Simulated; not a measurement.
Task: Name a neutral molecule of C, N and H with HOMO energy (B3LYP/def2-TZVPP) between -7.65 and -7.35 eV and zero-point energy (PBE0-D4/def2-TZVP) between 293 and 309 kJ/mol (PBE0-D4/def2-TZVP geometry).

Result: `C=C1CC(C#N)C1` (-7.46 eV, 299.7 kJ/mol); `N#CC1C=CCC1` (-7.51 eV, 305.0 kJ/mol). Other molecules can fit too; these were computed, each in one conformer that needn't be the lowest.

B3LYP here is the variant with VWN-RPA as its local correlation; programs differ in this.

Wall-clock times of runs on species here: PBE0-D4/def2-TZVP vibrational analysis (2 runs), 1.7 to 2.1 min each. They ran on one NVIDIA H100 GPU, with 2 threads of AMD EPYC 7R13. Shared hosts and GPUs; development build.
